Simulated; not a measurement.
Input file:

```yaml
crystal:
  periodic: [false, false, false]
  atoms:
    - {symbol: B, position_ang: [-2.323226, 0.040114, 0.000000]}
    - {symbol: H, position_ang: [-2.919959, 1.073685, 0.000000]}
    - {symbol: H, position_ang: [-2.919959, -0.993457, 0.000000]}
    - {symbol: H, position_ang: [-1.129760, 0.040114, 0.000000]}
    - {symbol: Si, position_ang: [1.026774, 0.040114, 0.000000]}
    - {symbol: H, position_ang: [1.638955, -0.834170, 1.090012]}
    - {symbol: H, position_ang: [1.638955, -0.834170, -1.090012]}
basis:
  gaussian: {orbitals: cc-pVDZ}
correlation: {method: fic_mrcisd_q, electrons: outside_noble_gas, active_space: {window: {electrons: 8, orbitals: 8}}}
```

```sh
$ dft run in.yaml --threads 1 --pin off --events-out ev --progress --plain --max-ram 2393MiB
```

Log:

```
530 factors; integrals over basis functions are off by at most 1.2e-3 eV
mean field evaluation 1: about -8608.6191 eV, gradient 1.2e1 eV
mean field evaluation 2: about -8608.6203 eV, gradient 1.2e1 eV
mean field evaluation 4: about -8609.4892 eV, gradient 5.0e-1 eV
mean field evaluation 8: about -8609.4914 eV, gradient 6.3e-4 eV
mean field -8609.49143465 eV, -316.3929745004 hartree, gradient 1.1e-6 eV, S^2 0.000000; 0 other end points of the search recorded, 0 dependent functions left out; unrestricted orbitals would lower it
reference -8609.49143465 eV, -316.3929745004 hartree; 12, 12 occupied and 45, 45 virtual orbitals, 530 factors
state -8611.19227363 eV, -316.4554791801 hartree
contracted CI cycle   1: correlation 0.00000000 eV, 0.0000000000 hartree, residual 1.64e1 eV
contracted CI cycle   2: correlation -4.29211695 eV, -0.1577323885 hartree, residual 3.12e0 eV
contracted CI cycle   3: correlation -4.46380986 eV, -0.1640419865 hartree, residual 8.51e-1 eV
contracted CI cycle   4: correlation -4.47809358 eV, -0.1645669038 hartree, residual 2.59e-1 eV
contracted CI cycle   5: correlation -4.47938792 eV, -0.1646144697 hartree, residual 8.25e-2 eV
contracted CI cycle   6: correlation -4.47950754 eV, -0.1646188658 hartree, residual 3.01e-2 eV
...
contracted CI cycle   9: correlation -4.54400179 eV, -0.1669889859 hartree, residual 1.17e-3 eV
state -8611.14205400 eV, -316.4536336427 hartree; corrected -8616.08017950 eV, -316.6351064076 hartree
state -8611.19227363 eV, -316.4554791801 hartree; corrected -8616.08395220 eV, -316.6352450519 hartree
state -8611.06038479 eV, -316.4506323548 hartree
contracted CI cycle   1: correlation 0.00000000 eV, 0.0000000000 hartree, residual 1.72e1 eV
contracted CI cycle   2: correlation -4.48254829 eV, -0.1647306111 hartree, residual 2.93e0 eV
contracted CI cycle   3: correlation -4.62031501 eV, -0.1697934449 hartree, residual 6.99e-1 eV
contracted CI cycle   4: correlation -4.62831750 eV, -0.1700875310 hartree, residual 1.75e-1 eV
contracted CI cycle   5: correlation -4.62878471 eV, -0.1701047006 hartree, residual 4.77e-2 eV
contracted CI cycle   6: correlation -4.62882302 eV, -0.1701061086 hartree, residual 1.64e-2 eV
contracted CI cycle   7: correlation -4.62882788 eV, -0.1701062871 hartree, residual 6.15e-3 eV
contracted CI cycle   8: correlation -4.62882861 eV, -0.1701063140 hartree, residual 2.28e-3 eV
contracted CI cycle   9: correlation -4.62882871 eV, -0.1701063177 hartree, residual 8.04e-4 eV
state -8611.06038479 eV, -316.4506323548 hartree; corrected -8616.08254987 eV, -316.6351935171 hartree
state -8611.19227363 eV, -316.4554791801 hartree; corrected -8616.08395220 eV, -316.6352450519 hartree
2 active orbitals were swapped for others, from the solution at -8611.14197741 eV, -316.4536308280 hartree to that at -8611.14515713 eV, -316.4537476806 hartree; typed "places" are swapped only where nearly empty or full, and so, without "given_window_search", are "orbital_numbers", "shells" and a window whose orbitals a file names under [Active]
2 active orbitals were swapped for others, from the solution at -8611.14515713 eV, -316.4537476806 hartree to that at -8611.19221914 eV, -316.4554771775 hartree; typed "places" are swapped only where nearly empty or full, and so, without "given_window_search", are "orbital_numbers", "shells" and a window whose orbitals a file names under [Active]
Total energy: -8616.08395220 eV, -316.6352450519 hartree
```

Ran on 1 thread of Arm Neoverse V1, shared host: 33 s wall, 0.34 GiB peak host memory.
